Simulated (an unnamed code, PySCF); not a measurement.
Pair of molecules: C2H4 (SMILES C=C) (first 6 atoms) with CH2O (SMILES C=O); geometry from B3LYP-D3(BJ)/def2-TZVP.
(charge 0, multiplicity 1):
```xyz
10

C     -0.641    -0.470     0.315
C      0.209     0.545     0.246
H     -0.354    -1.423     0.740
H     -1.656    -0.389    -0.057
H     -0.074     1.498    -0.184
H      1.225     0.460     0.613
C     -0.132     0.189     3.483
O      0.760    -0.525     3.848
H      0.025     1.260     3.256
H     -1.168    -0.179     3.356
```

Counterpoise-corrected where a basis set is named; no monomer relaxation.

Correlated levels freeze the cores. CBS: X⁻³ extrapolation of the correlation energy, Hartree–Fock from the larger set. Rows in 6-31G* carry no dispersion term and start afresh at each structure (6-31G* with six Cartesian d functions). MP2/6-31G* freezes PySCF's default core.

The values were computed with the unnamed code (Gaussian orbitals); PySCF for 6-31G* rows.

**Question.** Give the interaction energy at the level HF/aug-cc-pVDZ.

**Answer.** 0.3 kcal/mol

**Question.** What interaction energy does MP2/6-31G* give?

**Answer.** -0.5 kcal/mol

**Question.** Estimate the interaction energy that MP2/CBS(aug-cc-pVDZ, aug-cc-pVTZ) + ΔCCSD(T)/aug-cc-pVDZ returns for this input.

**Answer.** -1.7 kcal/mol

The unnamed code is an electronic-structure program.
